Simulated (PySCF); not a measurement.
# Two probes of the same atoms: core binding energy and nuclear shielding

Compound: 2,2-dimethylthiirane, C4H8S.
Bonds: C1–C2, C2–C3, C2–C4, C4–S5, C2–S5. Hydrogens: H6, H7, H8 on C1; H9, H10, H11 on C3; H12, H13 on C4.

Binding energies: delta-SCF UKS SCAN, pcX-2 on the ionised atom, pcseg-1 elsewhere, spin-free X2C in PySCF 2.14.0. Shieldings: GIAO PBE0/pcSseg-1, non-relativistic, same geometry.

| atom | isotropic shielding (ppm) |
| --- | --- |
| C1 | 153.8 |
| C2 | 142.5 |
| C4 | 145.8 |

Task: What are the C 1s binding energies of these atoms?

Result: 
```
atom                 environment  C 1s (eV)  isotropic shielding (ppm)
  C1               methyl carbon     290.86                      153.8
  C4  sp3 carbon bound to sulfur     291.28                      145.8
  C2  sp3 carbon bound to sulfur     291.58                      142.5
```

Task: Among the listed atoms, is the one with the highest binding energy also the least shielded?

Result: Yes: C2 has both (291.58 eV, 142.5 ppm).

By binding energy: C1 < C4 < C2. By shielding: C2 < C4 < C1.

Of atoms equivalent by bonding only the ionised one is listed; its partners' own values can differ in this conformer. Isolated species at its PBE0-D3(BJ)/def2-SVP geometry, gas phase.

Cost: of two timed runs behind this (inputs of 13 atoms), the shorter took 12 s of wall time and the longer 25 s, on one thread (processor not recorded). Of these: PBE0/pcSseg-1 NMR shielding, 12 s.
